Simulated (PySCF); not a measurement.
Isomers of C4H10S, one GFN2-xTB conformer each. Single-point energies are computed at PBE0/pcSseg-1 (PySCF, gas phase, no added dispersion term), electronic only.

Question: Rank them by PBE0/pcSseg-1 energy, lowest first (kcal/mol).
A. `[CH3:1][CH2:2][CH2:3][CH2:4][SH:5]` with C1–C2–C3–C4 -179°, C2–C3–C4–S5 -179°, C3–C4–S5–H -61°
B. `[CH3:1][CH2:2][CH2:3][S:4][CH3:5]` with C1–C2–C3–S4 -177°, C2–C3–S4–C5 -72° (methyl propyl sulfide)
C. `SC(C)(C)C`
D. `[CH3:1][CH2:2][S:3][CH2:4][CH3:5]` with C1–C2–S3–C4 -79°, C2–S3–C4–C5 -81° (diethyl sulfide)
E. `[CH3:1][S:2][CH:3]([CH3:4])[CH3:5]` with C1–S2–C3–C4 63°

Answer: C (0.0), A (2.9), E (4.1), D (4.3), B (4.7).

As drawn, the lowest has an S–H bond, which the highest lacks. Neighbours under 2.5 kcal/mol apart (CCCCS and CSC(C)C; CSC(C)C and CCSCC; CCSCC and CCCSC) can change places with a better method, another conformer or zero-point energy. GFN2-xTB itself gives, in the same order: 0.0, 3.6, 6.1, 6.9, 7.1. Both levels put the same isomer lowest; measured from each level's own lowest isomer, the values differ by up to 2.6 kcal/mol (CCSCC: 6.9 against 4.3).

Q: Which frontier levels, dipoles and rotational constants go with these structures?

A: 
| SMILES | HOMO (eV, PBE0/pcSseg-1) | LUMO (eV) | dipole (D) | A, B, C (MHz) |
| --- | --- | --- | --- | --- |
| CC(C)(C)S | -6.69 | 0.56 | 1.81 | 4498, 3010, 2985 |
| CCCCS | -6.70 | 0.70 | 1.93 | 15950, 1335, 1279 |
| CSC(C)C | -6.20 | 1.18 | 1.77 | 5127, 2776, 2585 |
| CCSCC | -6.24 | 1.29 | 1.77 | 6331, 2315, 2050 |
| CCCSC | -6.22 | 1.22 | 1.78 | 8832, 1863, 1683 |

Time and hardware: 5 timed runs behind this (PBE0/pcSseg-1 NMR shielding; inputs of 15 atoms) took 12 to 29 s of wall time each (median 13 s), on one thread (processor not recorded).
